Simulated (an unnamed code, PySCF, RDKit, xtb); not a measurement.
**Solving SiH2ClO+, step by step**

Task: start from the formula SiH2ClO+ (charge +1), draw up candidate structures, narrow them down in stages, and characterise the one that lies lowest at 298.15 K.

The funnel: GFN2-xTB relaxations, single points with a density functional, relaxations at r2SCAN-D4/def2-TZVP, harmonic vibrations, and a last energy at a higher level. All values are calculated.

7 further runs of the same task are left out: 7 set aside as unsound or not needed.

### Step 1. Candidates

All bonding patterns within simple valence rules are listed by program: one Lewis structure each, at most two rings and one unusual centre or charged pair. O–O, O–halogen and N–halogen bonds and N–N–N chains are not drawn. That gives 3 candidates.

```csv
label,SMILES,spin
c342,[OH2+][Si]Cl,triplet
c344,[OH2+][Si]Cl,singlet
c376,O[SiH+]Cl,singlet
```

Candidates are built by distance geometry, with a force field where one applies, in up to four conformers (letters a to d). 7 starts with atoms placed at random are added, to find patterns that the rules miss.

### Step 2. Search with GFN2-xTB

All 11 starts are relaxed the same way. One of them, c247 (atoms placed at random), in full:

start.xyz reads:

```xyz
5
c247
Cl     0.999840    -0.226580    -1.211590
O     -0.580370    -0.586240     1.106620
Si    -1.407200     1.304650    -0.415350
H     -0.823530     0.527550     1.487680
H      1.075210    -1.408100    -0.540550
```

Launch:

```bash
$ xtb start.xyz --gfn 2 --opt --chrg 1
```

Log, cut to the lines that bear on the results:

```text
* xtb version 6.7.1
[...]
          :  # basis functions                  26          :
[...]
          :  # electrons                        18          :
[...]
          :  Hamiltonian                  GFN2-xTB          :
[...]
          :  net charge                          1          :
          :  unpaired electrons                  0          :
[...]
   *** convergence criteria satisfied after 35 iterations ***
[...]
   *** GEOMETRY OPTIMIZATION CONVERGED AFTER 80 ITERATIONS ***
[...]
   *** convergence criteria satisfied after 3 iterations ***
[...]
         ::                     SUMMARY                     ::
         :::::::::::::::::::::::::::::::::::::::::::::::::::::
         :: total energy             -10.948148400425 Eh    ::
         :: gradient norm              0.001144398122 Eh/a0 ::
         :: HOMO-LUMO gap              3.706661076185 eV    ::
         ::.................................................::
         :: SCC energy               -10.999061123339 Eh    ::
         :: -> isotropic ES            0.118995220910 Eh    ::
         :: -> anisotropic ES         -0.007703627513 Eh    ::
         :: -> anisotropic XC         -0.009326147817 Eh    ::
         :: -> dispersion             -0.002038749431 Eh    ::
         :: repulsion energy           0.050912722914 Eh    ::
         :: add. restraining           0.000000000000 Eh    ::
         :: total charge               1.000000000000 e     ::
         :::::::::::::::::::::::::::::::::::::::::::::::::::::
[...]
         9        2.0000           -0.6198233             -16.8663 (HOMO)
        10                         -0.4836060             -13.1596 (LUMO)
[...]
     #   Z          covCN         q      C6AA      α(0)
     1  17 Cl       1.323    -0.129   103.213    15.543
     2   8 O        1.576    -0.275    18.628     5.824
     3  14 Si       1.250     0.656   200.193    30.603
     4   1 H        0.805     0.399     0.487     1.096
     5   1 H        0.844     0.349     0.584     1.198
[...]
     #   Z sym  total        # sym  WBO       # sym  WBO       # sym  WBO
 ---------------------------------------------------------------------------
     1  17 Cl   1.262 --     5 H    0.865     3 Si   0.375
     2   8 O    2.561 --     3 Si   1.757     4 H    0.781
     3  14 Si   2.202 --     2 O    1.757     1 Cl   0.375
     4   1 H    0.841 --     2 O    0.781
     5   1 H    0.878 --     1 Cl   0.865
 ---------------------------------------------------------------------------
[...]
molecular dipole:
                 x           y           z       tot (Debye)
 q only:       -0.764      -1.024       0.398
   full:       -0.649      -0.513       0.287       2.225
molecular quadrupole (traceless):
[...]
          | TOTAL ENERGY              -10.948148400425 Eh   |
          | GRADIENT NORM               0.001144398122 Eh/α |
          | HOMO-LUMO GAP               3.706661076185 eV   |
           -------------------------------------------------
[...]
```

### Step 3. Distinct minima at GFN2-xTB

11 of the 11 relaxations converged; 3 ended on a minimum already found. 8 distinct structures remain:

```csv
label,start,SMILES after,spin,energy (kcal/mol),note
c376a,drawn,O[SiH+]Cl,singlet,0.0,
c336,random,[O][SiH][ClH] ‡,singlet,35.5,
c344a,drawn,[OH2+][Si]Cl,singlet,39.5,
c696,random,[ClH].[OH][Si] ‡,singlet,39.7,loosely bound
c247,random,[ClH].[OH][Si] ‡,singlet,40.0,loosely bound
c739,random,[ClH].[OH][Si] ‡,singlet,40.2,fell apart
c331,random,[ClH].[OH][Si] ‡,singlet,40.3,loosely bound
c342a,drawn,[OH2+][Si]Cl,triplet,113.4,
```

‡ marks the bonded skeleton alone, with all bonds drawn single: no Lewis structure was assigned that passes a check against the bond lengths.

GFN2-xTB has no spin polarisation, so it can't rank spin states and is rough for open shells.

### Step 4. Second filter: single points

A choice of the minima (the low ones first, few conformers of a pattern, up to a cap) and the lowest that fell apart get a single point at r2SCAN-D4/def2-SVP on the tight-binding geometry, and one at HF/STO-3G for comparison. The lowest singlets are also tried as triplets at the same geometry (label ending in t). The first, c376a:

input.yaml reads:

```yaml
crystal:
  periodic: [false, false, false]
  atoms:
    - {symbol: Cl, position_ang: [0.705454, 2.700459, -1.573985]}
    - {symbol: O, position_ang: [-0.468109, 3.863552, 1.052304]}
    - {symbol: Si, position_ang: [-0.500254, 3.760134, -0.508613]}
    - {symbol: H, position_ang: [-0.028578, 3.573847, 1.857834]}
    - {symbol: H, position_ang: [-1.602366, 4.617065, -0.854512]}
basis:
  gaussian:
    orbitals: def2-SVP
hamiltonian:
  xc: {name: r2SCAN}
  dispersion: d4
scf:
  lower_state_search: off
total_charge: 1
output: {orbitals: {seedname: orbitals}}
```

Launch:

```bash
$ dft run input.yaml --threads 2 --pin off --max-ram 4350MiB --events-out events.jsonl --progress --plain --runs-dir runs
```

Log, cut to the lines that bear on the results:

```text
Warning: RAYON_NUM_THREADS=2 ignored (pool sized by the plan → 2); use --threads N
Functional definition: r2SCAN
  name "r2SCAN"
[...]
650 factors; their error is unknown
[...]
mean field -22462.76341588 eV, -825.4913297255 hartree, gradient 3.7e-6 eV, S^2 0.000000; 0 other end points of the search recorded, 0 dependent functions left out
reference -22462.76342299 eV, -825.4913299869 hartree; 20, 20 occupied and 40, 40 virtual orbitals, 650 factors
Total energy: -22462.78109154 eV, -825.4919792941 hartree
Checks for a lower state left out: stability, starts, cluster_reference, orbital_swaps, neighbouring_geometries, increment
```

Wall time 0.48 s (2 threads of Intel Xeon 6975P-C (Granite Rapids), shared host).

Relative energies in kcal/mol, each column from its lowest structure that stays in one piece:

```csv
label,SMILES,spin,GFN2-xTB,HF/STO-3G,r2SCAN-D4/def2-SVP
c376a,O[SiH+]Cl,singlet,0.0,33.5,0.0
c344a,[OH2+][Si]Cl,singlet,39.5,0.0,7.5
c696,[ClH].[OH][Si] ‡,singlet,39.7,32.6,18.4
c739,[ClH].[OH][Si] ‡,singlet,40.2,34.7,22.2
c336,[O][SiH][ClH] ‡,singlet,35.5,113.7,65.0
c344at,[OH2+][Si]Cl,triplet,–,–,71.4
c696t,[ClH].[OH][Si] ‡,triplet,–,–,103.6
c376at,O[SiH+]Cl,triplet,–,–,140.1
```

‡ marks the bonded skeleton alone, with all bonds drawn single: no Lewis structure was assigned that passes a check against the bond lengths.

### Step 5. Third filter: density-functional geometries

3 candidates are relaxed at r2SCAN-D4/def2-TZVP (chosen among the lowest in one piece). The first, c376a:

input.yaml: that of step 4 with these lines changed.

```diff
@@ -1 +1,4 @@
+basis:
+  gaussian:
+    orbitals: def2-TZVP
 crystal:
@@ -8,5 +11,5 @@
     - {symbol: H, position_ang: [-1.602366, 4.617065, -0.854512]}
-basis:
-  gaussian:
-    orbitals: def2-SVP
+scf:
+  lower_state_search: off
+total_charge: 1
 hamiltonian:
@@ -14,5 +17,5 @@
   dispersion: d4
-scf:
-  lower_state_search: off
-total_charge: 1
-output: {orbitals: {seedname: orbitals}}
+relax:
+  f_tol: 0.003
+magnetization:
+  spin_polarized: false
```

Launch:

```bash
$ dft run input.yaml --threads 2 --pin off --max-ram 4350MiB --events-out events.jsonl --progress --plain --runs-dir runs
```

Log:

```text
Warning: RAYON_NUM_THREADS=2 ignored (pool sized by the plan → 2); use --threads N
The last accepted step is kept in runs//last_step.txt (removed where the run ends without a failure and the disk answers)
[... 2 set-up lines as earlier in the session ...]
  parameter k0 = 0.174
  parameter k1 = 0.065
  parameter a1 = 4.9479
  exchange = r2scan_x(k0 = k0, k1 = k1, a1 = a1)
  correlation = r2scan_c
these checks for a lower state are left out or cut short: stability, starts, cluster_reference, orbital_swaps, neighbouring_geometries, increment
747 factors; their error is unknown
mean field evaluation 1: about -22460.0413 eV, gradient 9.0e1 eV
mean field evaluation 2: about -22365.3715 eV, gradient 1.9e2 eV
mean field evaluation 4: about -22472.1782 eV, gradient 1.6e1 eV
mean field evaluation 8: about -22472.6675 eV, gradient 7.4e-2 eV
mean field evaluation 16: about -22472.6572 eV, gradient 2.5e-3 eV
mean field -22472.65719159 eV, -825.8549192769 hartree, gradient 2.0e-6 eV, S^2 0.000000; 0 other end points of the search recorded, 0 dependent functions left out
the calculation of the forces begins
reference -22472.65720073 eV, -825.8549196127 hartree; 20, 20 occupied and 97, 97 virtual orbitals, 747 factors
relax step   1: F+E_penalty+E_count = -22472.67486014 eV  Δ(F+E_penalty+E_count) = +0.000e0 eV  max|allowed force component| = 1.497e0 eV/Å  Δτ_max = 0.0000 Å  (18 SCF iters, accepted)
these checks for a lower state are left out or cut short: stability, starts, cluster_reference, orbital_swaps, neighbouring_geometries, increment
747 factors; their error is unknown
mean field -22472.75330836 eV, -825.8584515030 hartree, gradient 2.9e-6 eV, S^2 0.000000; 0 other end points of the search recorded, 0 dependent functions left out
the calculation of the forces begins
reference -22472.75331747 eV, -825.8584518377 hartree; 20, 20 occupied and 97, 97 virtual orbitals, 747 factors
relax step   2: F+E_penalty+E_count = -22472.77096150 eV  Δ(F+E_penalty+E_count) = -9.610e-2 eV  max|allowed force component| = 6.908e-1 eV/Å  Δτ_max = 0.0899 Å  (20 SCF iters, accepted)
these checks for a lower state are left out or cut short: stability, starts, cluster_reference, orbital_swaps, neighbouring_geometries, increment
747 factors; their error is unknown
mean field evaluation 32: about -22472.7866 eV, gradient 3.9e-5 eV
mean field -22472.78660643 eV, -825.8596751845 hartree, gradient 1.9e-6 eV, S^2 0.000000; 0 other end points of the search recorded, 0 dependent functions left out
the calculation of the forces begins
reference -22472.78661548 eV, -825.8596755171 hartree; 20, 20 occupied and 97, 97 virtual orbitals, 747 factors
relax step   3: F+E_penalty+E_count = -22472.80427886 eV  Δ(F+E_penalty+E_count) = -3.332e-2 eV  max|allowed force component| = 1.979e-1 eV/Å  Δτ_max = 0.0961 Å  (21 SCF iters, accepted)
[... 5 lines left out ...]
relax step   4: F+E_penalty+E_count = -22472.81663074 eV  Δ(F+E_penalty+E_count) = -1.235e-2 eV  max|allowed force component| = 5.282e-1 eV/Å  Δτ_max = 0.0782 Å  (20 SCF iters, accepted)
[... 5 lines left out ...]
relax step   5: F+E_penalty+E_count = -22472.82732779 eV  Δ(F+E_penalty+E_count) = -1.070e-2 eV  max|allowed force component| = 2.199e-1 eV/Å  Δτ_max = 0.0373 Å  (21 SCF iters, accepted)
[... 5 lines left out ...]
relax step   6: F+E_penalty+E_count = -22472.82878210 eV  Δ(F+E_penalty+E_count) = -1.454e-3 eV  max|allowed force component| = 9.355e-2 eV/Å  Δτ_max = 0.0175 Å  (21 SCF iters, accepted)
[... 5 lines left out ...]
relax step   7: F+E_penalty+E_count = -22472.82899762 eV  Δ(F+E_penalty+E_count) = -2.155e-4 eV  max|allowed force component| = 3.912e-3 eV/Å  Δτ_max = 0.0033 Å  (22 SCF iters, accepted)
these checks for a lower state are left out or cut short: stability, starts, cluster_reference, orbital_swaps, neighbouring_geometries, increment
747 factors; their error is unknown
mean field evaluation 64: about -22472.8211 eV, gradient 1.9e-1 eV
mean field -22472.81131676 eV, -825.8605832724 hartree, gradient 1.0e-6 eV, S^2 0.000000; 0 other end points of the search recorded, 0 dependent functions left out
the calculation of the forces begins
reference -22472.81132578 eV, -825.8605836039 hartree; 20, 20 occupied and 97, 97 virtual orbitals, 747 factors
relax step   8: F+E_penalty+E_count = -22472.82899928 eV  Δ(F+E_penalty+E_count) = -1.666e-6 eV  max|allowed force component| = 1.246e-3 eV/Å  Δτ_max = 0.0005 Å  (13 SCF iters, accepted)
Total energy: -22472.82900830 eV, -825.8612334246 hartree
Atom 0 at     0.675441     2.732020    -1.486388 Å, force     0.000286    -0.000312    -0.000233 eV/Å
Atom 1 at    -0.503213     3.898224     1.143500 Å, force    -0.000094    -0.000172     0.000653 eV/Å
Atom 2 at    -0.552750     3.808852    -0.419464 Å, force    -0.000683     0.000586    -0.001246 eV/Å
Atom 3 at     0.093685     3.469595     1.773625 Å, force     0.000211     0.000071     0.000565 eV/Å
Atom 4 at    -1.607016     4.606366    -1.038246 Å, force     0.000281    -0.000172     0.000260 eV/Å
Dipole moment:    -0.166527     0.153857     0.240884 e Å
Checks for a lower state left out: stability, starts, cluster_reference, orbital_swaps, neighbouring_geometries, increment
```

Run time: 6 s. Hardware: 2 threads of Intel Xeon 6975P-C (Granite Rapids), shared host.

Energy change by step (eV): 0.0000, -0.0961, -0.1294, -0.1418, -0.1525, -0.1539, -0.1541, -0.1541.

After the run. Bond lengths: Cl1–Si3 1.951 Å, O2–Si3 1.566 Å, O2–H4 0.968 Å, Si3–H5 1.460 Å. Angles: Cl1–Si3–O2 123.9°, Cl1–Si3–H5 121.6°, O2–Si3–H5 114.5°, Si3–O2–H4 130.1°.

### Step 6. Ranking at r2SCAN-D4/def2-TZVP

```csv
label,spin,r2SCAN-D4/def2-SVP (kcal/mol),"r2SCAN-D4/def2-TZVP, relaxed (kcal/mol)",time
c376a,singlet,0.0,0.0,6 s
c344a,singlet,7.5,16.7,5.4 s
c696,singlet,18.4,26.9,7.2 s
```

c376a: Bond lengths: Cl1–Si3 1.951 Å, O2–Si3 1.566 Å, O2–H4 0.968 Å, Si3–H5 1.460 Å. Angles: Cl1–Si3–O2 123.9°, Cl1–Si3–H5 121.6°, O2–Si3–H5 114.5°, Si3–O2–H4 130.1°.

c344a: Bond lengths: Cl1–Si3 2.015 Å, O2–Si3 1.908 Å, O2–H4 0.976 Å, O2–H5 0.974 Å. Angles: Cl1–Si3–O2 93.3°, Si3–O2–H4 125.5°, Si3–O2–H5 123.3°, H4–O2–H5 111.2°.

c696: Bond lengths: O2–Si3 1.558 Å, O2–H4 0.963 Å, Cl1–H5 1.293 Å. Angles: Si3–O2–H4 166.6°.

### Step 7. Vibrations and thermal terms

The lowest few in one piece go on as finalists. Harmonic vibrations at r2SCAN-D4/def2-TZVP test each finalist and give the zero-point energy and the thermal terms. The first, c376a:

input.yaml reads:

```yaml
crystal:
  periodic: [false, false, false]
  atoms:
    - symbol: Cl
      position_ang: [0.675441, 2.732020, -1.486388]
    - symbol: O
      position_ang: [-0.503213, 3.898224, 1.143500]
    - symbol: Si
      position_ang: [-0.552750, 3.808852, -0.419464]
    - symbol: H
      position_ang: [0.093685, 3.469595, 1.773625]
    - symbol: H
      position_ang: [-1.607016, 4.606366, -1.038246]
basis:
  gaussian: {orbitals: def2-TZVP}
total_charge: 1
hamiltonian: {xc: {name: r2SCAN}, dispersion: d4}
scf: {lower_state_search: "off"}
phonons: {}
```

Launch:

```bash
$ dft run input.yaml --threads 2 --pin off --max-ram 4350MiB --events-out events.jsonl --progress --plain --runs-dir runs
```

Log, cut to the lines that bear on the results:

```text
Warning: RAYON_NUM_THREADS=2 ignored (pool sized by the plan → 2); use --threads N
[... 2 set-up lines as earlier in the session ...]
[...]
747 factors; their error is unknown
[...]
mean field -22472.81131741 eV, -825.8605832960 hartree, gradient 9.3e-6 eV, S^2 0.000000; 0 other end points of the search recorded, 0 dependent functions left out
[...]
reference -22472.81132643 eV, -825.8605836276 hartree; 20, 20 occupied and 97, 97 virtual orbitals, 747 factors
[...]
747 factors; their error is unknown
mean field -22472.81128449 eV, -825.8605820863 hartree, gradient 1.1e-6 eV, S^2 0.000000; 0 other end points of the search recorded, 0 dependent functions left out
[...]
reference -22472.81129351 eV, -825.8605824180 hartree; 20, 20 occupied and 97, 97 virtual orbitals, 747 factors
[...]
747 factors; their error is unknown
[...]
mean field -22472.81129977 eV, -825.8605826479 hartree, gradient 1.8e-6 eV, S^2 0.000000; 0 other end points of the search recorded, 0 dependent functions left out
[...]
reference -22472.81130879 eV, -825.8605829795 hartree; 20, 20 occupied and 97, 97 virtual orbitals, 747 factors
Total energy: -22472.82900895 eV, -825.8612334482 hartree
Atom 0 at     0.675441     2.732020    -1.486388 Å, force     0.000284    -0.000312    -0.000240 eV/Å
Atom 1 at    -0.503213     3.898224     1.143500 Å, force    -0.000104    -0.000168     0.000630 eV/Å
Atom 2 at    -0.552750     3.808852    -0.419464 Å, force    -0.000671     0.000583    -0.001214 eV/Å
Atom 3 at     0.093685     3.469595     1.773625 Å, force     0.000215     0.000068     0.000569 eV/Å
Atom 4 at    -1.607016     4.606366    -1.038246 Å, force     0.000277    -0.000171     0.000256 eV/Å
Dipole moment:    -0.166527     0.153857     0.240884 e Å
Vibrations: 260.53 445.85 592.33 616.80 686.72 821.58 1102.13 2363.48 3783.83 cm⁻¹, zero-point energy 0.661657 eV
Checks for a lower state left out: stability, starts, cluster_reference, orbital_swaps, neighbouring_geometries, increment
```

Wall time 22 s (2 threads of Intel Xeon 6975P-C (Granite Rapids), shared host).

### Step 8. Zero-point energy and free-energy terms

At 298.15 K and 1 atm, ideal gas, rigid rotor and harmonic oscillator:

```csv
label,SMILES,spin,point group,lowest mode (cm⁻¹),zero-point (kcal/mol),G − E (kcal/mol)
c376a,O[SiH+]Cl,singlet,Cs,261,15.3,-1.6
c344a,[OH2+][Si]Cl,singlet,Cs,221,16.6,-0.7
c696,[ClH].[OH][Si] ‡,singlet,Cs,141,13.4,-4.7
```

‡ marks the bonded skeleton alone, with all bonds drawn single: no Lewis structure was assigned that passes a check against the bond lengths.

### Step 9. Last filter: a higher level

Each finalist gets a single point at CCSD(T)/def2-TZVPP.

c376a, CCSD(T)/def2-TZVPP:

input.yaml: that of step 7 with these lines changed.

```diff
@@ -14,6 +14,7 @@
 basis:
-  gaussian: {orbitals: def2-TZVP}
+  gaussian:
+    orbitals: def2-TZVPP
+correlation:
+  method: ccsd_t
+  frozen_orbitals: {H: 0, Si: 5, O: 1, Cl: 5}
 total_charge: 1
-hamiltonian: {xc: {name: r2SCAN}, dispersion: d4}
-scf: {lower_state_search: "off"}
-phonons: {}
```

Launch:

```bash
$ dft run input.yaml --threads 2 --pin off --max-ram 4350MiB --events-out events.jsonl --progress --plain --runs-dir runs
```

Log, cut to the lines that bear on the results:

```text
Warning: RAYON_NUM_THREADS=2 ignored (pool sized by the plan → 2); use --threads N
Functional definition: HF
  name "HF"
[...]
852 factors; integrals over basis functions are off by at most 1.3e-3 eV
[...]
mean field -22431.04880165 eV, -824.3258391496 hartree, gradient 4.5e-6 eV, S^2 0.000000; 0 other end points of the search recorded, 0 dependent functions left out
11 core orbitals not correlated: weight in the atoms' cores, before any rotation towards them, 1.000 or more for the frozen orbitals, at most 0.000 for the correlated occupied ones
reference -22431.04880165 eV, -824.3258391496 hartree; 9, 9 occupied and 123, 123 virtual orbitals, 852 factors
second order -14.19200751 eV of doubles, -0.00000000 eV of singles
cycle   1  -14.50361985 eV  change   -3.1e-1 eV  update   8.3e-2
[...]
cycle   9  -14.90614401 eV  change   -1.2e-5 eV  update   1.3e-5
perturbative correction -0.58642005 eV, -0.0215505392 hartree
Total energy: -22446.54136570 eV, -824.8951803773 hartree
```

Run time: 5.4 s. Hardware: 2 threads of Intel Xeon 6975P-C (Granite Rapids), shared host; peak memory 0.88 GiB.

### Step 10. c344a at CCSD(T)/def2-TZVPP

input.yaml reads:

```yaml
crystal:
  periodic: [false, false, false]
  atoms:
    - {symbol: Cl, position_ang: [1.728416, 3.563830, -0.519221]}
    - {symbol: O, position_ang: [-1.048477, 3.863291, 0.062665]}
    - {symbol: Si, position_ang: [0.360163, 2.756278, 0.719645]}
    - {symbol: H, position_ang: [-0.959649, 4.537173, -0.637323]}
    - {symbol: H, position_ang: [-1.962573, 3.820114, 0.395529]}
basis:
  gaussian:
    orbitals: def2-TZVPP
correlation:
  method: ccsd_t
  frozen_orbitals: {H: 0, Si: 5, O: 1, Cl: 5}
total_charge: 1
```

Launch:

```bash
$ dft run input.yaml --threads 2 --pin off --max-ram 4350MiB --events-out events.jsonl --progress --plain --runs-dir runs
```

Log, cut to the lines that bear on the results:

```text
Warning: RAYON_NUM_THREADS=2 ignored (pool sized by the plan → 2); use --threads N
[... 2 set-up lines as earlier in the session ...]
[...]
864 factors; integrals over basis functions are off by at most 6.5e-4 eV
[...]
mean field -22430.32801071 eV, -824.2993505714 hartree, gradient 1.7e-6 eV, S^2 0.000000; 0 other end points of the search recorded, 0 dependent functions left out
11 core orbitals not correlated: weight in the atoms' cores, before any rotation towards them, 1.000 or more for the frozen orbitals, at most 0.000 for the correlated occupied ones
reference -22430.32801071 eV, -824.2993505714 hartree; 9, 9 occupied and 123, 123 virtual orbitals, 864 factors
second order -14.23788009 eV of doubles, -0.00000000 eV of singles
cycle   1  -14.65213266 eV  change   -4.1e-1 eV  update   8.3e-2
[...]
cycle   9  -15.07303234 eV  change   -1.7e-5 eV  update   1.9e-5
perturbative correction -0.59518984 eV, -0.0218728231 hartree
Total energy: -22445.99623289 eV, -824.8751471160 hartree
```

Wall time 5.4 s (2 threads of Intel Xeon 6975P-C (Granite Rapids), shared host); peak memory 0.89 GiB.

[end of part 1 of 2]
